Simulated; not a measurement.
Input (PBE0/def2-SVP):

Input:
```yaml
crystal:
  periodic: [false, false, false]
  atoms:
    - {symbol: C, position_ang: [0.01969800, -0.00797679, 0.73352803]}
    - {symbol: Cl, position_ang: [-0.01247615, 1.72980929, -0.06722393]}
    - {symbol: Cl, position_ang: [1.49955960, -0.85425955, -0.13592839]}
    - {symbol: Cl, position_ang: [-1.49403568, -0.87273440, -0.05573993]}
basis:
  gaussian:
    orbitals: def2-SVP
hamiltonian:
  xc: {name: PBE0}
total_charge: -1
```

Output:

```
WARN dft: RAYON_NUM_THREADS=4 ignored (pool sized by the plan → 4); use --threads N
Functional definition: PBE0
integrals: 0.02 GiB planned
627 factors; integrals over basis functions are off by at most 1.1e-3 eV
mean field: 0.23 GiB planned
mean field evaluation 1: about -38577.2980 eV, gradient 1.9e1 eV
mean field evaluation 2: about -38576.6677 eV, gradient 2.4e1 eV
mean field evaluation 4: about -38578.1107 eV, gradient 7.7e-1 eV
mean field evaluation 8: about -38578.2217 eV, gradient 4.2e-2 eV
mean field evaluation 16: about -38578.2217 eV, gradient 2.3e-5 eV
mean field -38578.22169285 eV, -1417.7234979545 hartree, gradient 2.3e-5 eV, S^2 0.000000; 0 other end points of the search recorded, 0 dependent functions left out
reference -38578.22170856 eV, -1417.7234985318 hartree; 29, 29 occupied and 39, 39 virtual orbitals, 627 factors
Total energy: -38578.22170856 eV, -1417.7234985318 hartree
```
